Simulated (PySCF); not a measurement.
# C2H5Cl (SMILES CCCl) at 4 levels

Aim: a comparison of 4 runs (CAM-B3LYP/6-311+G**, M06-2X/6-311+G**, M06-L/6-311+G**, r2SCAN/6-311+G**) of C2H5Cl. Input form: a Python script.

Program for the calculation: PySCF 2.14.0.

## Step 1: Starting point

C2H5Cl has 8 atoms, charge 0, and is taken as a singlet. SMILES: `CCCl`. The coordinates come from a PBE0-D4/def2-TZVP relaxation.

Bond lengths: C1–C2 1.507 Å, C2–Cl3 1.788 Å, C1–H4 1.094 Å, C1–H5 1.091 Å, C1–H6 1.091 Å, C2–H7 1.089 Å, C2–H8 1.089 Å. Some angles: C1–C2–Cl3 111.4°, C1–C2–H7 111.9°, C1–C2–H8 111.9°, Cl3–C2–H7 106.3°, Cl3–C2–H8 106.3°, C2–C1–H4 109.6°, C2–C1–H5 111.0°, C2–C1–H6 111.0°, H7–C2–H8 108.7°, H4–C1–H5 108.4°.

## Step 2: The energy at CAM-B3LYP/6-311+G(d,p) (run 1)

job.py

```python
from pyscf import gto, dft

mol = gto.M(
    atom='''
C       -0.443010       0.585800      -0.310980
C        0.277050      -0.619150       0.237130
Cl       1.866810      -0.174460       0.923480
H       -1.409310       0.279580      -0.722170
H        0.135050       1.058950      -1.106120
H       -0.620590       1.325030       0.471490
H        0.475020      -1.361020      -0.535740
H       -0.281020      -1.094720       1.042920
''',
    verbose=4,
    spin=0,
    max_memory=1860,
    basis='6-311+g**',
    charge=0,
)

calc0 = dft.RKS(mol)
calc0.xc = 'cam-b3lyp'
calc0.conv_tol = 1e-10
calc0.grids.level = 5
calc0.kernel()
if not calc0.converged:
    calc0 = calc0.newton().run(calc0.mo_coeff, calc0.mo_occ)

etot = calc0.e_tot
print('Final energy', etot)
```

On the command line:

```console
$ OMP_NUM_THREADS=1 python job.py
```

Standard output:

```text
PySCF version 2.14.0

[... 76 lines left out ...]
converged SCF energy = -539.423987747393
Final energy -539.4239877473927
```

Run time: 31 s. Hardware: 1 thread of Arm Neoverse V1, shared host; peak memory 0.53 GiB.

## Step 3: A single-point energy at M06-2X/6-311+G(d,p) (run 2)

input.py

```python
# CCCl
from pyscf import gto, dft

system = gto.M(
    atom=[
    ('C', (-0.443010, 0.585800, -0.310980)),
    ('C', (0.277050, -0.619150, 0.237130)),
    ('Cl', (1.866810, -0.174460, 0.923480)),
    ('H', (-1.409310, 0.279580, -0.722170)),
    ('H', (0.135050, 1.058950, -1.106120)),
    ('H', (-0.620590, 1.325030, 0.471490)),
    ('H', (0.475020, -1.361020, -0.535740)),
    ('H', (-0.281020, -1.094720, 1.042920)),
],
    charge=0,
    verbose=4,
    basis='6-311+g**',
    max_memory=1860,
)

mf = dft.RKS(system, xc='m06-2x')
mf.grids.level = 5
mf.conv_tol = 1e-10
mf.kernel()
if not mf.converged:
    mf = mf.newton().run(mf.mo_coeff, mf.mo_occ)

etot = mf.e_tot
print(f'total energy: {etot:.8f} hartree')
```

On the command line:

```console
$ OMP_NUM_THREADS=1 python input.py
```

Standard output:

```text
PySCF version 2.14.0

[... 77 lines left out ...]
converged SCF energy = -539.39882528042
total energy: -539.39882528 hartree
```

Run time: 43 s. Hardware: 1 thread of Arm Neoverse V1, shared host; peak memory 0.56 GiB.

## Step 4: The energy at M06-L/6-311+G(d,p) (run 3)

input.py

```python
from pyscf import gto, dft

mol = gto.Mole()
mol.atom = '''
C     -0.837168     1.107002    -0.587667
C      0.523549    -1.170024     0.448111
Cl     3.527760    -0.329682     1.745124
H     -2.663210     0.528330    -1.364704
H      0.255208     2.001125    -2.090264
H     -1.172745     2.503944     0.890987
H      0.897658    -2.571955    -1.012402
H     -0.531051    -2.068721     1.970833
'''
mol.max_memory = 1860
mol.verbose = 4
mol.basis = '6-311+g**'
mol.unit = 'bohr'
mol.build()

ks = dft.RKS(mol)
ks.xc = 'm06-l'
ks.conv_tol = 1e-10
ks.grids.level = 5
ks.kernel()
if not ks.converged:
    ks = ks.newton().run(ks.mo_coeff, ks.mo_occ)

energy = ks.e_tot
print('E = %.10f Eh' % energy)
```

On the command line:

```console
$ OMP_NUM_THREADS=1 python input.py
```

Standard output:

```text
PySCF version 2.14.0

[... 76 lines left out ...]
converged SCF energy = -539.437924386364
E = -539.4379243864 Eh
```

It took 42 s on 1 thread of Arm Neoverse V1, shared host; peak memory 0.56 GiB.

## Step 5: The energy at r2SCAN/6-311+G(d,p) (run 4)

job.py

```python
# CCCl
from pyscf import gto, dft

mol = gto.M(
    atom='''
C     -0.837168     1.107002    -0.587667
C      0.523549    -1.170024     0.448111
Cl     3.527760    -0.329682     1.745124
H     -2.663210     0.528330    -1.364704
H      0.255208     2.001125    -2.090264
H     -1.172745     2.503944     0.890987
H      0.897658    -2.571955    -1.012402
H     -0.531051    -2.068721     1.970833
''',
    verbose=4,
    max_memory=1860,
    unit='bohr',
    basis='6-311+g**',
    charge=0,
)

mf = dft.RKS(mol, xc='r2scan')
mf.grids.level = 5
mf.conv_tol = 1e-10
mf.kernel()
if not mf.converged:
    mf = mf.newton().run(mf.mo_coeff, mf.mo_occ)

energy = mf.e_tot
print(f'total energy: {energy:.8f} hartree')
```

On the command line:

```console
$ OMP_NUM_THREADS=1 python job.py
```

Standard output:

```text
PySCF version 2.14.0

[... 79 lines left out ...]
converged SCF energy = -539.373529325445
total energy: -539.37352933 hartree
```

Wall time 42 s (1 thread of Arm Neoverse V1, shared host); peak memory 0.56 GiB.

## Step 6: All runs side by side

```csv
run,level,energy (Eh),dipole moment (D),HOMO energy (eV),LUMO energy (eV),wall time
1,CAM-B3LYP/6-311+G**,-539.423988,2.22,-9.79,0.83,31 s
2,M06-2X/6-311+G**,-539.398825,2.23,-9.73,0.39,43 s
3,M06-L/6-311+G**,-539.437924,2.13,-7.21,-0.05,42 s
4,r2SCAN/6-311+G**,-539.373529,2.22,-7.27,0.00,42 s
```

## Step 7: Outcome

```
            quantity          value
 run 4: total energy  -539.37353 Eh
run 4: dipole moment         2.22 D
  run 4: HOMO energy       -7.27 eV
  run 4: LUMO energy        0.00 eV
run 4: HOMO–LUMO gap        7.27 eV
```

The dipole moment (its size) runs from 2.13 D (M06-L/6-311+G**) to 2.23 D (M06-2X/6-311+G**). The HOMO–LUMO gap runs from 7.15 eV (M06-L/6-311+G**) to 10.63 eV (CAM-B3LYP/6-311+G**). Totals of different functionals can't be ranked against each other. All runs together took 2.6 min, the longest 43 s.
